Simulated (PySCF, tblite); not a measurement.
# CH₄BN: diradical character

What do calculations give for the diradical character of CH₄BN (`B[C]N`)?

Computed with tblite 0.8.0 and PySCF 2.14.0 and routines of our own; the level stands in each step. Atoms count from 0.

## Step 1: The system as given

7 atoms, charge 0, high-spin multiplicity 3; geometry from: distance geometry.

## Step 2: Geometry optimisation with GFN2-xTB, multiplicity 3

Job settings and geometry (Å):

```
{"job": {"kind": "relax", "method": "GFN2-xTB"}, "charge": 0, "multiplicity": 3}
C     -0.021300    -0.043300    -0.843000
N      1.085400     0.034000     0.068600
B     -1.335500    -0.001100     0.063600
H      1.471100    -0.875700     0.368700
H      1.782300     0.759800    -0.151300
H     -1.542800     1.051700     0.583300
H     -1.439200    -0.925400     0.809700
```

Started as:

```console
$ OMP_NUM_THREADS=1 python exch_run.py task.json out
```

One launch serves the whole session: the jobs run in the order shown.

Log:

```text
step      E/eV     max force
  0    -220.84645    2.441
  1    -221.00801    1.868
  2    -221.17471    2.987
  3    -221.28205    1.300
  4    -221.53246    1.383
  5    -221.96497    2.378
  6    -221.99444    2.275
  7    -222.16351    0.976
  8    -222.21478    0.702
  9    -222.29059    1.102
 10    -222.34783    1.041
 11    -222.40136    0.658
 12    -222.42505    0.572
 13    -222.44940    0.483
 14    -222.46325    0.426
 15    -222.48423    0.414
 16    -222.49466    0.354
 17    -222.50201    0.302
 18    -222.50868    0.270
 19    -222.51566    0.263
 20    -222.51948    0.207
 21    -222.52070    0.135
 22    -222.52166    0.131
 23    -222.52272    0.113
 24    -222.52360    0.080
 25    -222.52397    0.048
 26    -222.52417    0.051
 27    -222.52478    0.100
 28    -222.52561    0.121
 29    -222.52657    0.098
 30    -222.52726    0.059
 31    -222.52758    0.045
 32    -222.52780    0.069
 33    -222.52801    0.049
 34    -222.52819    0.040
 35    -222.52828    0.029
 36    -222.52831    0.027
 37    -222.52841    0.021
 38    -222.52851    0.026
 39    -222.52862    0.028
 40    -222.52870    0.030
 41    -222.52876    0.026
 42    -222.52881    0.021
 43    -222.52886    0.013
```

Relaxation path: (not every step is listed)

| step | energy from step 0 (eV) | largest force (eV/Å) |
| --- | --- | --- |
| 0 | 0.0000 | 2.4407 |
| 1 | -0.1616 | 1.8677 |
| 2 | -0.3283 | 2.9871 |
| 3 | -0.4356 | 1.3002 |
| 4 | -0.6860 | 1.3832 |
| 5 | -1.1185 | 2.3778 |
| 6 | -1.1480 | 2.2752 |
| 7 | -1.3171 | 0.9761 |
| 8 | -1.3683 | 0.7025 |
| 11 | -1.5549 | 0.6577 |
| 14 | -1.6168 | 0.4262 |
| 17 | -1.6556 | 0.3016 |
| 20 | -1.6730 | 0.2075 |
| 23 | -1.6763 | 0.1135 |
| 26 | -1.6777 | 0.0510 |
| 29 | -1.6801 | 0.0983 |
| 32 | -1.6814 | 0.0692 |
| 35 | -1.6818 | 0.0293 |
| 38 | -1.6821 | 0.0262 |
| 39 | -1.6822 | 0.0280 |
| 40 | -1.6822 | 0.0303 |
| 41 | -1.6823 | 0.0263 |
| 42 | -1.6824 | 0.0213 |
| 43 | -1.6824 | 0.0127 |

Close pairs (by a distance rule), those that changed most:

| bond | before (Å) | after (Å) | change (Å) |
| --- | --- | --- | --- |
| C0–B2 | 1.597 | 1.459 | -0.138 |
| C0–N1 | 1.436 | 1.326 | -0.110 |
| N1–H4 | 1.030 | 1.009 | -0.021 |
| B2–H5 | 1.192 | 1.175 | -0.018 |
| N1–H3 | 1.033 | 1.016 | -0.017 |
| B2–H6 | 1.192 | 1.186 | -0.007 |

The end geometry stands in the next job.

## Step 3: Geometry optimisation at PBE0-D3(BJ)/def2-SVP, multiplicity 3

Job settings and geometry (Å):

```
{"job": {"kind": "geom", "xc": "PBE0", "basis": "def2-SVP", "d3": "d3bj", "grid": 1, "mult": 3}, "charge": 0, "multiplicity": 3}
C      0.080383     0.432298    -0.022171
N      1.325038    -0.021704    -0.068021
B     -1.303786     0.107265     0.304335
H      1.571095    -0.976593     0.176773
H      2.072772     0.552920    -0.427776
H     -2.166905     0.895410     0.188155
H     -1.571930    -0.979788     0.694149
```

Log:

```text
step   0  E = -119.75767558  max force = 0.022567
step   1  E = -119.75942528  max force = 0.003534
step   2  E = -119.75950146  max force = 0.001772
step   3  E = -119.75958619  max force = 0.001083
step   4  E = -119.75962264  max force = 0.000573
step   5  E = -119.75962423  max force = 0.000233
optimisation converged
```

It took 12 s on 1 thread of Arm Neoverse N1, shared host; peak memory 0.27 GiB.

The steps of the relaxation:

| step | energy from step 0 (eV) | largest force component (eV/Å) |
| --- | --- | --- |
| 0 | 0.0000 | 1.1604 |
| 1 | -0.0476 | 0.1817 |
| 2 | -0.0497 | 0.0911 |
| 3 | -0.0520 | 0.0557 |
| 4 | -0.0530 | 0.0295 |
| 5 | -0.0530 | 0.0120 |

Distances of close pairs at the start and the end, largest changes first:

| bond | before (Å) | after (Å) | change (Å) |
| --- | --- | --- | --- |
| B2–H6 | 1.186 | 1.220 | +0.034 |
| B2–H5 | 1.175 | 1.208 | +0.034 |
| C0–B2 | 1.459 | 1.489 | +0.030 |
| N1–H4 | 1.009 | 1.014 | +0.004 |
| C0–N1 | 1.326 | 1.322 | -0.003 |
| N1–H3 | 1.016 | 1.019 | +0.003 |

The next job starts from the end point, and lists it.

| at the end point | value |
| --- | --- |
| point group (found at 0.08 Å tolerance) | Cs |
| dipole moment (D) | n/a |
| ⟨S²⟩ | 2.004 |

## Step 4: Optimising the geometry at PBE0-D3(BJ)/def2-SVP, multiplicity 1 (broken symmetry allowed)

Job settings and geometry (Å):

```
{"job": {"kind": "geom", "xc": "PBE0", "basis": "def2-SVP", "d3": "d3bj", "grid": 1, "mult": 1, "from_first": true, "bs": true}, "charge": 0, "multiplicity": 1}
C      0.095165     0.492732    -0.054856
N      1.315588    -0.015660    -0.084824
B     -1.299941     0.113760     0.299819
H      1.495201    -0.979778     0.191722
H      2.114565     0.520638    -0.403345
H     -2.213376     0.897905     0.194243
H     -1.500534    -1.019788     0.702685
```

Log:

```text
step   0  E = -119.75280662  max force = 0.007452
step   1  E = -119.75291824  max force = 0.001678
step   2  E = -119.75373912  max force = 0.008332
step   3  E = -119.77079151  max force = 0.027128
step   4  E = -119.79740146  max force = 0.041085
step   5  E = -119.80358761  max force = 0.013873
step   6  E = -119.80691444  max force = 0.008730
step   7  E = -119.80812012  max force = 0.007403
step   8  E = -119.80901428  max force = 0.002505
step   9  E = -119.80915214  max force = 0.002163
step  10  E = -119.80919312  max force = 0.000527
step  11  E = -119.80919645  max force = 0.000393
optimisation converged
```

Run time: 26 s. Hardware: 1 thread of Arm Neoverse N1, shared host; peak memory 0.27 GiB.

Along the way:

| step | energy from step 0 (eV) | largest force component (eV/Å) |
| --- | --- | --- |
| 0 | 0.0000 | 0.3832 |
| 1 | -0.0030 | 0.0863 |
| 2 | -0.0254 | 0.4284 |
| 3 | -0.4894 | 1.3950 |
| 4 | -1.2135 | 2.1127 |
| 5 | -1.3818 | 0.7134 |
| 6 | -1.4723 | 0.4489 |
| 7 | -1.5052 | 0.3807 |
| 8 | -1.5295 | 0.1288 |
| 9 | -1.5332 | 0.1112 |
| 10 | -1.5344 | 0.0271 |
| 11 | -1.5344 | 0.0202 |

Close pairs (by a distance rule), those that changed most:

| bond | before (Å) | after (Å) | change (Å) |
| --- | --- | --- | --- |
| C0–B2 | 1.489 | 1.409 | -0.079 |
| C0–N1 | 1.322 | 1.277 | -0.045 |
| N1–H4 | 1.014 | 1.023 | +0.010 |
| B2–H6 | 1.220 | 1.210 | -0.009 |
| N1–H3 | 1.019 | 1.023 | +0.004 |
| B2–H5 | 1.208 | 1.210 | +0.002 |

The end geometry:

```
C     0.0654    0.0012    0.1184
N     1.3349   -0.0162   -0.0207
B    -1.3364    0.0199    0.2633
H     1.9739   -0.2507    0.7433
H     1.7982    0.2038   -0.9062
H    -1.8749    1.0497    0.6007
H    -1.9544   -0.9979    0.0467
```

| at the end point | value |
| --- | --- |
| point group (found at 0.08 Å tolerance) | C2v |
| dipole moment (D) | n/a |
| ⟨S²⟩ | 0.000 |

## Step 5: Diradical character: CASSCF and SC-NEVPT2/def2-TZVP (2,2), geometry of multiplicity 3

Job settings and geometry (Å):

```
{"job": {"kind": "cas", "basis": "def2-TZVP", "active": "magnetic"}, "charge": 0, "high_spin_multiplicity": 3}
C      0.095165     0.492732    -0.054856
N      1.315588    -0.015660    -0.084824
B     -1.299941     0.113760     0.299819
H      1.495201    -0.979778     0.191722
H      2.114565     0.520638    -0.403345
H     -2.213376     0.897905     0.194243
H     -1.500534    -1.019788     0.702685
```

With the program's defaults for keys left out, this is: CASSCF and SC-NEVPT2/def2-TZVP spin states, gas phase.

Log:

```text
start orbitals: natural orbitals of the high-spin HF determinant (converged)
active space: 2 electrons in 2 orbitals, 10 closed; orbitals optimised for multiplicities 3 1
macro   0  E = -119.2585558789  dE =  0.000e+00  |g| = 8.878e-02
macro   1  E = -119.2605226221  dE = -1.967e-03  |g| = 3.910e-02
macro   2  E = -119.2613794605  dE = -8.568e-04  |g| = 2.779e-02
macro   3  E = -119.2616041830  dE = -2.247e-04  |g| = 1.865e-02
macro   4  E = -119.2616902479  dE = -8.606e-05  |g| = 5.852e-03
macro   5  E = -119.2616981925  dE = -7.945e-06  |g| = 2.633e-03
macro   6  E = -119.2616998998  dE = -1.707e-06  |g| = 1.363e-03
macro   7  E = -119.2617003666  dE = -4.667e-07  |g| = 4.953e-04
macro   8  E = -119.2617004415  dE = -7.491e-08  |g| = 1.999e-04
CASSCF converged, mean energy = -119.2617004415
2S+1 = 3  root 0  E(CAS) = -119.27447163  E(NEVPT2) = -119.70315030  occupations 1.000 1.000
2S+1 = 1  root 0  E(CAS) = -119.24892925  E(NEVPT2) = -119.68258278  occupations 1.012 0.988
2S+1 = 1  root 1  E(CAS) = -119.19130443  E(NEVPT2) = -119.67835907  occupations 1.921 0.079
2S+1 = 1  root 2  E(CAS) = -119.12557473  E(NEVPT2) = -119.63518369  occupations 1.921 0.079
D(spin-spin) = 0.2662 cm-1, E/D = 0.028
D(spin-orbit) = 0.0347 cm-1, D(total) = 0.2935 cm-1, E/D = 0.034
```

Run time: 4.2 s. Hardware: 1 thread of Arm Neoverse N1, shared host; peak memory 0.3 GiB.

Key values:

| quantity | value |
| --- | --- |
| J (CASSCF) | 2803 cm⁻¹ |
| J (NEVPT2) | 2257 cm⁻¹ |
| low less high spin (NEVPT2) | 12.9 kcal/mol |
| diradical index y0 | 0.99 |
| zero-field D | 0.293 cm⁻¹ |

Mulliken spin populations of the high-spin state:

| atom | value (e) |
| --- | --- |
| C0 | 1.36 |
| N1 | 0.12 |
| B2 | 0.46 |
| H3 | 0.03 |
| H4 | 0.01 |
| H5 | 0.01 |
| H6 | 0.02 |

Orbitals, density, ELF and potential are computed afterwards from the orbital file.

The spin density lies nearest to C0 62 %; B2 18 %; N1 7 %.

## Step 6: Diradical character: CASSCF and SC-NEVPT2/def2-TZVP (2,2), geometry of multiplicity 3

The job, as its differences from that of step 5:

```diff
@@ -1,2 +1,2 @@
-{"job": {"kind": "cas", "basis": "def2-TZVP", "active": "magnetic"}, "charge": 0, "high_spin_multiplicity": 3}
+{"job": {"kind": "cas", "basis": "def2-TZVP", "active": "natural", "max": 8, "thr": 0.006, "orbitals": "low"}, "charge": 0, "high_spin_multiplicity": 3}
 C      0.095165     0.492732    -0.054856
```

Level: CASSCF and SC-NEVPT2/def2-TZVP spin states, gas phase.

Log:

```text
start orbitals: natural orbitals of the high-spin HF determinant (converged)
active space: 2 electrons in 2 orbitals, 10 closed; orbitals optimised for multiplicities 1
macro   0  E = -119.2404945636  dE =  0.000e+00  |g| = 1.749e-01
macro   1  E = -119.2475655332  dE = -7.071e-03  |g| = 6.518e-02
macro   2  E = -119.2495208324  dE = -1.955e-03  |g| = 4.568e-02
macro   3  E = -119.2502506513  dE = -7.298e-04  |g| = 2.988e-02
macro   4  E = -119.2504560397  dE = -2.054e-04  |g| = 1.224e-02
macro   5  E = -119.2504925979  dE = -3.656e-05  |g| = 5.172e-03
macro   6  E = -119.2505012331  dE = -8.635e-06  |g| = 3.175e-03
macro   7  E = -119.2505038645  dE = -2.631e-06  |g| = 1.064e-03
macro   8  E = -119.2505041665  dE = -3.020e-07  |g| = 4.594e-04
macro   9  E = -119.2505042158  dE = -4.926e-08  |g| = 1.364e-04
CASSCF converged, mean energy = -119.2505042158
2S+1 = 3  root 0  E(CAS) = -119.27018601  E(NEVPT2) = -119.70242606  occupations 1.000 1.000
2S+1 = 1  root 0  E(CAS) = -119.25050422  E(NEVPT2) = -119.68497194  occupations 1.019 0.981
2S+1 = 1  root 1  E(CAS) = -119.18233326  E(NEVPT2) = -119.68126737  occupations 1.965 0.035
2S+1 = 1  root 2  E(CAS) = -119.10714176  E(NEVPT2) = -119.64562165  occupations 1.965 0.035
D(spin-spin) = 0.2069 cm-1, E/D = 0.002
D(spin-orbit) = 0.0353 cm-1, D(total) = 0.2313 cm-1, E/D = 0.016
```

Run time: 2.5 s. Hardware: 1 thread of Arm Neoverse N1, shared host; peak memory 0.3 GiB.

J and the spin gap of this run are not to be taken as properties: the orbitals were optimised for multiplicity 1 alone, so the other state lies too high.

## Step 7: Diradical character: HF/def2-TZVP, geometry of multiplicity 3

Job settings and geometry (Å):

```
{"job": {"kind": "bs", "xc": "HF", "basis": "def2-TZVP", "rks": true, "grid": 1}, "charge": 0, "high_spin_multiplicity": 3}
C      0.095165     0.492732    -0.054856
N      1.315588    -0.015660    -0.084824
B     -1.299941     0.113760     0.299819
H      1.495201    -0.979778     0.191722
H      2.114565     0.520638    -0.403345
H     -2.213376     0.897905     0.194243
H     -1.500534    -1.019788     0.702685
```

With the program's defaults for keys left out, this is: HF/def2-TZVP high-spin, broken-symmetry and restricted single points, gas phase.

Log:

```text
high-spin state, multiplicity 3
final grid: 54896 points
cycle   1  E = -119.2045969781  dE =  3.076e-01  |g| = 2.663e-01  |ddm| = 1.346e+00
cycle   2  E = -119.2655310546  dE = -6.093e-02  |g| = 1.265e-01  |ddm| = 3.433e-01
cycle   3  E = -119.2763085030  dE = -1.078e-02  |g| = 5.219e-02  |ddm| = 1.108e-01
cycle   4  E = -119.2801493606  dE = -3.841e-03  |g| = 2.173e-02  |ddm| = 7.900e-02
cycle   5  E = -119.2813439163  dE = -1.195e-03  |g| = 1.308e-02  |ddm| = 4.513e-02
cycle   6  E = -119.2818450443  dE = -5.011e-04  |g| = 7.333e-03  |ddm| = 2.964e-02
cycle   7  E = -119.2820425637  dE = -1.975e-04  |g| = 2.798e-03  |ddm| = 2.479e-02
cycle   8  E = -119.2820697639  dE = -2.720e-05  |g| = 9.973e-04  |ddm| = 9.622e-03
cycle   9  E = -119.2820730625  dE = -3.299e-06  |g| = 3.992e-04  |ddm| = 3.617e-03
cycle  10  E = -119.2820734844  dE = -4.219e-07  |g| = 1.278e-04  |ddm| = 1.335e-03
cycle  11  E = -119.2820735227  dE = -3.829e-08  |g| = 4.127e-05  |ddm| = 3.710e-04
cycle  12  E = -119.2820735264  dE = -3.702e-09  |g| = 1.243e-05  |ddm| = 1.201e-04
converged SCF energy = -119.2820735264

broken-symmetry state, M_S = 0, start: spins of the second site flipped
final grid: 25368 points
cycle   1  E = -119.2671499194  dE = -8.616e-03  |g| = 3.776e-02  |ddm| = 8.563e-02
cycle   2  E = -119.2687842298  dE = -1.634e-03  |g| = 1.957e-02  |ddm| = 4.284e-02
cycle   3  E = -119.2696367008  dE = -8.525e-04  |g| = 1.189e-02  |ddm| = 3.836e-02
cycle   4  E = -119.2699282595  dE = -2.916e-04  |g| = 7.522e-03  |ddm| = 1.921e-02
cycle   5  E = -119.2701799574  dE = -2.517e-04  |g| = 2.432e-03  |ddm| = 3.143e-02
cycle   6  E = -119.2701960149  dE = -1.606e-05  |g| = 1.266e-03  |ddm| = 5.448e-03
cycle   7  E = -119.2702025444  dE = -6.530e-06  |g| = 6.131e-04  |ddm| = 4.121e-03
cycle   8  E = -119.2702042634  dE = -1.719e-06  |g| = 3.384e-04  |ddm| = 2.024e-03
cycle   9  E = -119.2702049368  dE = -6.735e-07  |g| = 2.691e-04  |ddm| = 1.075e-03
cycle  10  E = -119.2702056200  dE = -6.832e-07  |g| = 2.117e-04  |ddm| = 1.336e-03
cycle  11  E = -119.2702063715  dE = -7.515e-07  |g| = 1.224e-04  |ddm| = 2.181e-03
cycle  12  E = -119.2702066340  dE = -2.625e-07  |g| = 5.727e-05  |ddm| = 1.654e-03
cycle  13  E = -119.2702066659  dE = -3.197e-08  |g| = 2.842e-05  |ddm| = 5.637e-04
cycle  14  E = -119.2702066698  dE = -3.918e-09  |g| = 1.464e-05  |ddm| = 1.588e-04
converged SCF energy = -119.2702066698

<S^2> high spin = 2.0132, broken symmetry = 1.0249
E(HS) - E(BS) = -2604.47 cm-1
J_noodleman = 2604.47 cm-1
J_unprojected = 1302.24 cm-1
J_yamaguchi = 2635.19 cm-1

restricted closed-shell singlet
final grid: 25368 points
cycle   1  E = -119.2244605035  dE = -2.723e-02  |g| = 1.149e-01  |ddm| = 4.363e-01
cycle   2  E = -119.2272289008  dE = -2.768e-03  |g| = 5.340e-02  |ddm| = 1.156e-01
cycle   3  E = -119.2279149343  dE = -6.860e-04  |g| = 1.027e-02  |ddm| = 6.913e-02
cycle   4  E = -119.2279855245  dE = -7.059e-05  |g| = 5.752e-03  |ddm| = 3.513e-02
cycle   5  E = -119.2280048973  dE = -1.937e-05  |g| = 1.352e-03  |ddm| = 2.462e-02
cycle   6  E = -119.2280068879  dE = -1.991e-06  |g| = 5.897e-04  |ddm| = 8.038e-03
cycle   7  E = -119.2280074800  dE = -5.922e-07  |g| = 3.457e-04  |ddm| = 2.368e-03
cycle   8  E = -119.2280079085  dE = -4.285e-07  |g| = 3.097e-04  |ddm| = 1.203e-03
cycle   9  E = -119.2280084537  dE = -5.452e-07  |g| = 2.986e-04  |ddm| = 1.533e-03
cycle  10  E = -119.2280113694  dE = -2.916e-06  |g| = 2.371e-04  |ddm| = 9.329e-03
cycle  11  E = -119.2280155136  dE = -4.144e-06  |g| = 1.287e-04  |ddm| = 2.490e-02
cycle  12  E = -119.2280155975  dE = -8.391e-08  |g| = 5.713e-05  |ddm| = 1.539e-03
cycle  13  E = -119.2280157183  dE = -1.207e-07  |g| = 3.552e-05  |ddm| = 4.796e-03
cycle  14  E = -119.2280157196  dE = -1.364e-09  |g| = 5.369e-06  |ddm| = 4.383e-04
converged SCF energy = -119.2280157196
```

It took 2.7 s on 1 thread of Arm Neoverse N1, shared host; peak memory 0.3 GiB.

Key values:

| quantity | value |
| --- | --- |
| J (Yamaguchi) | 2635 cm⁻¹ |
| low less high spin, projected | 15.2 kcal/mol |
| closed shell less high spin (no spin gap: the broken-symmetry state lies far lower) | 33.9 kcal/mol |

## Step 8: Diradical character: CAM-B3LYP/def2-TZVP, geometry of multiplicity 3

The job, as its differences from that of step 7:

```diff
@@ -1,2 +1,2 @@
-{"job": {"kind": "bs", "xc": "HF", "basis": "def2-TZVP", "rks": true, "grid": 1}, "charge": 0, "high_spin_multiplicity": 3}
+{"job": {"kind": "bs", "xc": "CAM-B3LYP", "basis": "def2-TZVP", "rks": true, "grid": 1}, "charge": 0, "high_spin_multiplicity": 3}
 C      0.095165     0.492732    -0.054856
```

With the program's defaults for keys left out, this is: CAM-B3LYP/def2-TZVP high-spin, broken-symmetry and restricted single points, gas phase.

Log:

```text
high-spin state, multiplicity 3
final grid: 25368 points
cycle   1  E = -119.9712108999  dE = -1.893e-02  |g| = 4.214e-02  |ddm| = 2.251e-01
cycle   2  E = -119.9724560222  dE = -1.245e-03  |g| = 2.810e-02  |ddm| = 7.779e-02
cycle   3  E = -119.9729415430  dE = -4.855e-04  |g| = 7.746e-03  |ddm| = 2.215e-02
cycle   4  E = -119.9730677215  dE = -1.262e-04  |g| = 4.722e-03  |ddm| = 1.885e-02
cycle   5  E = -119.9730972487  dE = -2.953e-05  |g| = 1.552e-03  |ddm| = 8.153e-03
cycle   6  E = -119.9731023023  dE = -5.054e-06  |g| = 1.079e-03  |ddm| = 3.414e-03
cycle   7  E = -119.9731034055  dE = -1.103e-06  |g| = 2.269e-04  |ddm| = 1.749e-03
cycle   8  E = -119.9731034623  dE = -5.673e-08  |g| = 5.084e-05  |ddm| = 4.032e-04
cycle   9  E = -119.9731034661  dE = -3.853e-09  |g| = 1.587e-05  |ddm| = 1.218e-04
converged SCF energy = -119.9731034661

broken-symmetry state, M_S = 0, start: spins of the second site flipped
final grid: 25368 points
cycle   1  E = -119.9662842025  dE = -3.353e-03  |g| = 1.819e-02  |ddm| = 5.689e-02
cycle   2  E = -119.9666639392  dE = -3.797e-04  |g| = 9.881e-03  |ddm| = 2.458e-02
cycle   3  E = -119.9667555992  dE = -9.166e-05  |g| = 8.093e-03  |ddm| = 1.222e-02
cycle   4  E = -119.9668162526  dE = -6.065e-05  |g| = 2.012e-03  |ddm| = 9.884e-03
cycle   5  E = -119.9668240659  dE = -7.813e-06  |g| = 1.532e-03  |ddm| = 4.089e-03
cycle   6  E = -119.9668264945  dE = -2.429e-06  |g| = 2.027e-04  |ddm| = 2.449e-03
cycle   7  E = -119.9668266902  dE = -1.957e-07  |g| = 1.469e-04  |ddm| = 5.969e-04
cycle   8  E = -119.9668268469  dE = -1.567e-07  |g| = 1.186e-04  |ddm| = 5.844e-04
cycle   9  E = -119.9668270176  dE = -1.707e-07  |g| = 1.031e-04  |ddm| = 7.213e-04
cycle  10  E = -119.9668272796  dE = -2.619e-07  |g| = 7.594e-05  |ddm| = 1.396e-03
cycle  11  E = -119.9668275287  dE = -2.491e-07  |g| = 2.164e-05  |ddm| = 2.676e-03
cycle  12  E = -119.9668275388  dE = -1.014e-08  |g| = 6.915e-06  |ddm| = 5.827e-04
cycle  13  E = -119.9668275390  dE = -1.344e-10  |g| = 4.133e-06  |ddm| = 6.135e-05
converged SCF energy = -119.9668275390

<S^2> high spin = 2.0046, broken symmetry = 1.0087
E(HS) - E(BS) = -1377.41 cm-1
J_noodleman = 1377.41 cm-1
J_unprojected = 688.70 cm-1
J_yamaguchi = 1383.12 cm-1

restricted closed-shell singlet
final grid: 25368 points
cycle   1  E = -119.9176876516  dE = -1.060e-02  |g| = 2.761e-01  |ddm| = 7.202e-01
cycle   2  E = -119.9100024295  dE =  7.685e-03  |g| = 3.431e-01  |ddm| = 4.884e-01
cycle   3  E = -119.9349297510  dE = -2.493e-02  |g| = 4.531e-02  |ddm| = 2.669e-01
cycle   4  E = -119.9353747172  dE = -4.450e-04  |g| = 5.116e-03  |ddm| = 2.848e-02
cycle   5  E = -119.9353824468  dE = -7.730e-06  |g| = 1.323e-03  |ddm| = 6.176e-03
cycle   6  E = -119.9353858568  dE = -3.410e-06  |g| = 8.264e-04  |ddm| = 5.979e-03
cycle   7  E = -119.9353889956  dE = -3.139e-06  |g| = 8.728e-04  |ddm| = 3.479e-03
cycle   8  E = -119.9353789715  dE =  1.002e-05  |g| = 6.361e-04  |ddm| = 1.172e-02
cycle   9  E = -119.9353693754  dE =  9.596e-06  |g| = 2.289e-04  |ddm| = 2.390e-02
cycle  10  E = -119.9353692158  dE =  1.595e-07  |g| = 2.732e-05  |ddm| = 3.675e-03
cycle  11  E = -119.9353692159  dE = -3.627e-11  |g| = 9.495e-06  |ddm| = 4.040e-04
converged SCF energy = -119.9353692159
```

Wall time 12 s (1 thread of Arm Neoverse N1, shared host); peak memory 0.41 GiB.

From this job:

| quantity | value |
| --- | --- |
| J (Yamaguchi) | 1383 cm⁻¹ |
| low less high spin, projected | 7.9 kcal/mol |
| closed shell less high spin (no spin gap: the broken-symmetry state lies far lower) | 23.7 kcal/mol |

(Part 1 of 4 ends here.)
